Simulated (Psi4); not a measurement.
**BNH3 (SMILES B[NH]): a chain of runs**

We compute a structure relaxation (UPBE0-D4/def2-SVP), then the harmonic vibrations of BNH3. 

The calculation is run with Psi4 1.11.

### Step 1. Starting point

The species is BNH3 (5 atoms), meant as a doublet with charge 0. SMILES: `B[NH]`. The coordinates come from a PBE0-D4/def2-TZVP relaxation. The run starts from this shape.

Bond lengths: B1–N2 1.329 Å, B1–H3 1.210 Å, B1–H4 1.204 Å, N2–H5 0.999 Å. Angles: B1–N2–H5 163.9°, N2–B1–H3 118.8°, N2–B1–H4 121.2°, H3–B1–H4 119.9°.

### Step 2. A structure relaxation at UPBE0-D4/def2-SVP (density fitting) (run 1)

Input file bh3n.xyz:

```xyz
5
BH3N
B     -0.310800    -0.370100    -0.091600
N      0.531200     0.655200    -0.019800
H     -0.414800    -1.107400     0.862500
H     -0.964100    -0.573100    -1.081900
H      1.208400     1.321700     0.289300
```

Input file run.py:

```python
import psi4

psi4.set_memory(1600000000)
psi4.set_num_threads(1)
psi4.core.set_output_file('psi4.out', False)

with open('bh3n.xyz') as f:
    atoms = ''.join(f.readlines()[2:])
geom = psi4.geometry('0 2\n' + atoms + '')

psi4.set_options({
    'basis': 'def2-SVP',
    'reference': 'uks',
    'geom_maxiter': 60,
})

energy_value = psi4.optimize('pbe0-d4')
print(f'total energy {energy_value:.8f} hartree = {energy_value * 27.211386:.5f} eV')
print(geom.to_string(dtype='xyz', units='Angstrom'))
```

Run with:

```sh
$ python run.py
```

psi4.out:

```text
[...]
  Running in c1 symmetry.
[...]
  Nuclear repulsion =   27.148135806541628
[...]
  Multiplicity = 2
[...]
  Nalpha       = 8
  Nbeta        = 7
[...]
    Number of basis functions: 43
[...]
   @DF-UKS iter   1:   -81.02573387399639   -4.46121e-01   1.26771e-02 DIIS/ADIIS
[...]
   @DF-UKS iter   8:   -81.18506440237876   -1.25056e-12   8.91856e-09 DIIS
[...]
   @S^2 Observed:                7.595384240E-01
[...]
    Orbital Energies [Eh]
    ---------------------
    Alpha Occupied:
       1A    -14.420926     2A     -6.785382     3A     -0.874283
       4A     -0.586064     5A     -0.433795     6A     -0.417118
       7A     -0.329714     8A     -0.280811
    Alpha Virtual:
       9A      0.021140    10A      0.074271    11A      0.155486
      12A      0.175146    13A      0.230238    14A      0.235310
      15A      0.280237    16A      0.344570    17A      0.425466
      18A      0.633385    19A      0.671594    20A      0.742173
      21A      0.792976    22A      0.868738    23A      0.878855
      24A      0.939425    25A      1.046504    26A      1.204968
[...]
  @DF-UKS Final Energy:   -81.18506440237876
   => Energetics <=
    Nuclear Repulsion Energy =             26.9973104616255490
    One-Electron Energy =                -162.0981441006329646
    Two-Electron Energy =                  62.9556813530649748
    DFT Exchange-Correlation Energy =      -9.0388304620953814
    Empirical Dispersion Energy =          -0.0010816543409404
    VV10 Nonlocal Energy =                  0.0000000000000000
    Total Energy =                        -81.1850644023787567
[...]
 Multipole Moments:
 ------------------------------------------------------------------------------------
     Multipole            Electronic (a.u.)      Nuclear  (a.u.)        Total (a.u.)
 ------------------------------------------------------------------------------------
 L = 1.  Multiply by 2.5417464519 to convert [e a0] to [Debye]
 Dipole X            :          0.5900443           -0.1598971            0.4301473
 Dipole Y            :          0.7274398           -0.2459288            0.4815110
 Dipole Z            :          0.0365093            0.0675146            0.1040239
 Magnitude           :                                                    0.6539882
[...]
  -Total Gradient:
     Atom            X                  Y                   Z
    ------   -----------------  -----------------  -----------------
       1        0.000041595959     0.000003338960     0.000073647682
       2       -0.000017779688     0.000014532169    -0.000062739569
       3       -0.000015396763    -0.000008057100    -0.000015862591
       4       -0.000001583016     0.000006328161    -0.000010472361
       5       -0.000012204370    -0.000026170730     0.000020492577
[...]
    Final optimized geometry and variables:
    Molecular point group: c1
    Full point group: C1
    Geometry (in Angstrom), charge = 0, multiplicity = 2:
    B           -0.452454070414    -0.536646907002    -0.061463522701
    N            0.401034616292     0.479978927291     0.047629145063
    H           -0.599833491119    -1.314631513308     0.869653638829
    H           -1.094325381797    -0.703917506433    -1.085351850514
    H            1.064573014832     1.211791156291     0.225339018883
[...]
```

On the terminal:

```text
Some dependencies such as QCElemental have not yet finished migration to pydantic v2. If issues are encountered please downgrade pydantic or upgrade QCElemental as appropriate
Optimizer: Optimization complete!
total energy -81.18506440 hartree = -2209.15812 eV
5
0 2 BH3N
B                    -0.452454070414    -0.536646907002    -0.061463522701
N                     0.401034616292     0.479978927291     0.047629145063
H                    -0.599833491119    -1.314631513308     0.869653638829
H                    -1.094325381797    -0.703917506433    -1.085351850514
H                     1.064573014832     1.211791156291     0.225339018883
```

Wall time 26 s (1 thread of Intel Xeon 6975P-C (Granite Rapids), shared host); peak memory 0.37 GiB.

Step by step:

```csv
step,energy from the first frame kept (eV),largest force (eV/Å)
0,0.0000,0.3202
1,-0.0061,0.0500
2,-0.0063,0.0448
3,-0.0073,0.0519
4,-0.0076,0.0629
5,-0.0078,0.0417
6,-0.0080,0.0173
7,-0.0080,0.0069
8,-0.0080,0.0044
```

After the run. Bond lengths: B1–N2 1.332 Å, B1–H3 1.222 Å, B1–H4 1.220 Å, N2–H5 1.004 Å. Angles: B1–N2–H5 174.1°, N2–B1–H3 120.0°, N2–B1–H4 120.7°, H3–B1–H4 119.3°.

### Step 3. Vibrational wavenumbers at UPBE0-D4/def2-SVP (density fitting) (run 2)

Input file calc.dat:

```
memory 1600 MB

molecule geom {
  0 2
  B     -0.315312    -0.367625    -0.104810
  N      0.538177     0.649000     0.004282
  H     -0.462691    -1.145610     0.826307
  H     -0.957183    -0.534896    -1.128699
  H      1.201715     1.380813     0.181992
}

set globals {
  basis                      def2-SVP
  reference                  uks
  t                          700.0
  rotational_symmetry_number 1
}

E, wfn = freq("pbe0-d4", return_wfn=True)
```

Run with:

```sh
$ psi4 calc.dat calc.out -n 1
```

calc.out, cut to the lines that bear on the results:

```text
[...]
  Running in c1 symmetry.
[...]
  Nuclear repulsion =   26.997313815726752
[...]
  Multiplicity = 2
[...]
  Nalpha       = 8
  Nbeta        = 7
[...]
    Number of basis functions: 43
[...]
   @DF-UKS iter   1:   -81.02425910372504   -4.54110e-01   1.27570e-02 DIIS/ADIIS
[...]
   @DF-UKS iter  13:   -81.18506339427410   -1.03739e-12   3.60049e-09 DIIS
[...]
   @S^2 Observed:                7.595296466E-01
[...]
  @DF-UKS Final Energy:   -81.18506339427410
   => Energetics <=
    Nuclear Repulsion Energy =             27.0023980035640037
    One-Electron Energy =                -162.1077842433275009
    Two-Electron Energy =                  62.9606593146322240
    DFT Exchange-Correlation Energy =      -9.0392548565333222
    Empirical Dispersion Energy =          -0.0010816126095025
    VV10 Nonlocal Energy =                  0.0000000000000000
    Total Energy =                        -81.1850633942740956
[...]
 Multipole Moments:
[...]
  -Total Gradient:
     Atom            X                  Y                   Z
    ------   -----------------  -----------------  -----------------
       1       -0.000238044314    -0.000063656264    -0.000476145989
       2        0.000172338455     0.000236576973     0.000003024570
       3       -0.000047210386    -0.000010576062    -0.000043932497
       4        0.000325364894     0.000077958639     0.000563255397
       5       -0.000217842767    -0.000250349560    -0.000041314960
[...]
  ==> Harmonic Vibrational Analysis <==
[...]
  Freq [cm^-1]                 116.2943            315.8691            713.9764
[...]
  IR activ [km/mol]            72.2321             143.5825            11.1896
[...]
  Freq [cm^-1]                 905.2494           1056.6501           1413.6538
[...]
  IR activ [km/mol]             7.5784              2.3821              2.0425
[...]
  Freq [cm^-1]                2467.7704           2532.0647           3821.7865
[...]
  IR activ [km/mol]             5.6972             59.1102             165.8085
[...]
  Total E_0, Enthalpy at 0 [K]                                                          -81.15466610 [Eh]
[...]
  Total H, Enthalpy at  700.00 [K]                                                      -81.13939432 [Eh]
[...]
  Total G, Gibbs energy at  700.00 [K]                                                  -81.22169886 [Eh]
[...]
```

On the terminal:

```text
Warning: used thermodynamics relations inappropriate for low-frequency modes: ['116.2943' '315.8691']
```

It took 85 s on 1 thread of Intel Xeon 6975P-C (Granite Rapids), shared host; peak memory 0.36 GiB.

### Step 4. Results

| quantity | value |
| --- | --- |
| run 1, UPBE0-D4/def2-SVP: total energy at the end | -81.18506 Eh |
| run 1, UPBE0-D4/def2-SVP: dipole moment | 1.66 D |
| run 1, UPBE0-D4/def2-SVP: HOMO energy (highest over α and β) | -7.64 eV |
| run 1, UPBE0-D4/def2-SVP: LUMO energy (lowest over α and β) | -2.85 eV |
| run 1, UPBE0-D4/def2-SVP: dispersion energy | -2.84 kJ/mol |
| run 1, UPBE0-D4/def2-SVP: ⟨S²⟩ | 0.760 |
| run 2, UPBE0-D4/def2-SVP: lowest harmonic wavenumber | 116 cm⁻¹ |
| run 2, UPBE0-D4/def2-SVP: highest harmonic wavenumber | 3822 cm⁻¹ |
| run 2, UPBE0-D4/def2-SVP: zero-point energy | 79.8 kJ/mol |
| run 2, UPBE0-D4/def2-SVP: ideal-gas entropy at 700 K (symmetry number 1 as used) | 73.8 cal/(mol K) |

What this shows: The optimisation (run 1, UPBE0-D4/def2-SVP) took 9 steps and changed the energy by -0.008 eV. All 9 modes (run 2, UPBE0-D4/def2-SVP) are real, so the shape is a minimum at this level.
